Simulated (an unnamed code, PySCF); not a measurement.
Complex: H2O (SMILES O) (first 3 atoms) with CH5N (SMILES CN); geometry from B3LYP-D3(BJ)/def2-TZVP, rigid monomers moved along the line of their centres of mass till H2···N5 is 3.43 Å.
(charge 0, multiplicity 1):
```json
[
 {"atom": "O", "x (Å)": "0.0363", "y (Å)": "0.4871", "z (Å)": "0.4608"},
 {"atom": "H", "x (Å)": "-0.3013", "y (Å)": "0.5275", "z (Å)": "1.3802"},
 {"atom": "H", "x (Å)": "-0.5208", "y (Å)": "-0.1525", "z (Å)": "0.0081"},
 {"atom": "C", "x (Å)": "0.2950", "y (Å)": "-0.5451", "z (Å)": "5.3447"},
 {"atom": "N", "x (Å)": "-0.6399", "y (Å)": "0.4421", "z (Å)": "4.7932"},
 {"atom": "H", "x (Å)": "1.2786", "y (Å)": "-0.3852", "z (Å)": "4.9038"},
 {"atom": "H", "x (Å)": "-0.0319", "y (Å)": "-1.5447", "z (Å)": "5.0574"},
 {"atom": "H", "x (Å)": "0.3918", "y (Å)": "-0.5146", "z (Å)": "6.4359"},
 {"atom": "H", "x (Å)": "-0.3600", "y (Å)": "1.3834", "z (Å)": "5.0436"},
 {"atom": "H", "x (Å)": "-1.5743", "y (Å)": "0.3034", "z (Å)": "5.1590"}
]
```

Interaction energies are E(AB) − E(A) − E(B) at the monomers' geometry in the complex; basis-set methods are counterpoise corrected. Rows marked so take none.

Cores are frozen in the correlated methods. CBS: X⁻³ extrapolation of the correlation energy, Hartree–Fock from the larger set. Rows in STO-3G carry no dispersion term and start afresh at each structure.

The values were computed with the unnamed code (Gaussian basis) for Hartree–Fock, density functionals and correlated methods; PySCF for STO-3G rows, the dispersion terms. Values without a source in brackets are computed.

```csv
level,interaction energy (meV)
HF/STO-3G (no counterpoise),-45.2
B3LYP-D3(BJ)/def2-TZVPPD,-84.6
PBE0/def2-TZVPPD,-80.8
PBE0-D4/def2-TZVPPD,___
wB97M-V/def2-TZVPPD,-85.1
MP2/aug-cc-pVTZ,-85.3
SCS-MP2/aug-cc-pVDZ,-81.9
CCSD(T)/aug-cc-pVDZ,-83.8
"MP2/CBS(aug-cc-pVDZ, aug-cc-pVTZ) + ΔCCSD(T)/aug-cc-pVDZ",-84.7
```

Task: Fill in the missing entries.

Result: 
- PBE0-D4/def2-TZVPPD, interaction energy (meV): -87.7

The unnamed code is an electronic-structure program.
